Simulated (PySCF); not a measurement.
## Telling isomers of C3H5N3 apart by NMR

How the numbers were obtained: B3LYP/pcJ-1 coupling constants (spin–dipole term left out of most H,H and C,H couplings), geometry: GFN2-xTB, GIAO PBE0/pcSseg-1 shieldings, in PySCF 2.14.0 with density-fitted response routines (fast rotation and ring inversion assumed for equivalent nuclei, no relativistic terms, one computed conformer, isolated molecule).

δ = σ(ref) − σ, references computed at the same level: 1H and 13C against TMS. Multiplet labels drop J under 1 Hz and among equivalent protons, and merge close values. Unscaled 3J(H,H) run several per cent high. Shifts are as computed. Against solution values, carbons near 30 ppm lie about +3 ppm off and those near 130 ppm about +5 ppm. Of 1211 compounds with measured shifts, 218 miss one by over three times the rms of a fit or turn the order of signals round; such compounds aren't used in these exercises. OH and NH positions are gas-phase values without hydrogen bonding to other molecules.

(1) Tabulate the signals of `Cn1cnnc1`, `Cn1cncn1`, `Cc1cnn[nH]1` and their relative energies.

(2) What is the quickest way to tell Cn1cnnc1 from Cn1cncn1?

(3) What is the quickest way to tell Cn1cnnc1 from Cc1cnn[nH]1?

(4) What is the quickest way to tell Cn1cncn1 from Cc1cnn[nH]1?

Answers

(1) 
```json
{"SMILES": "Cn1cnnc1", "carbon types": "2×CH 1×CH3", "δC": "146.2, 31.0", "δH": "7.83 (s, 2H), 3.82 (s, 3H)", "E rel. (kcal/mol)": "9.3"}
{"SMILES": "Cn1cncn1", "carbon types": "2×CH 1×CH3", "δC": "155.5, 147.4, 36.4", "δH": "7.89 (s, 1H), 7.87 (s, 1H), 4.06 (s, 3H)", "E rel. (kcal/mol)": "0.0"}
{"SMILES": "Cc1cnn[nH]1", "carbon types": "1×C 1×CH 1×CH3", "δC": "137.9, 135.1, 10.1", "δH": "10.77 (br s, 1H), 7.51 (q, 1H), 2.53 (d, 3H)", "E rel. (kcal/mol)": "13.2"}
```

Energies are electronic energies at PBE0/pcSseg-1 on these geometries, without zero-point or thermal terms, each for the one conformer computed, which needn't be the lowest.

(2) Count the carbon signals: 2 against 3. The first has a methyl carbon bonded to N (CH3) at 31.0 ppm, the second an aromatic CH between two ring heteroatoms at 155.5 ppm. Their most deshielded carbons lie at 146.2 and 155.5 ppm.

(3) Count the carbon signals: 2 against 3. The first has a methyl carbon bonded to N (CH3) at 31.0 ppm, the second a substituted aromatic carbon next to a ring nitrogen (C) at 137.9 ppm. Their most deshielded carbons lie at 146.2 and 137.9 ppm.

(4) Both give the same number of carbon signals, but DEPT or the intensities differ. The first has a methyl carbon bonded to N (CH3) at 36.4 ppm, the second a substituted aromatic carbon next to a ring nitrogen (C) at 137.9 ppm. Their most deshielded carbons lie at 155.5 and 137.9 ppm.

Wall time of the runs with 11 atoms in the input: PBE0/pcSseg-1 NMR shielding (3 runs), 7.6 to 9.9 s each; B3LYP/pcJ-1 indirect spin-spin coupling (3 runs), 17 to 31 s each. They ran on one thread of AMD EPYC 9R14 (where recorded). This isn't a like-for-like benchmark. Some hosts were shared with other jobs, which can slow a run.
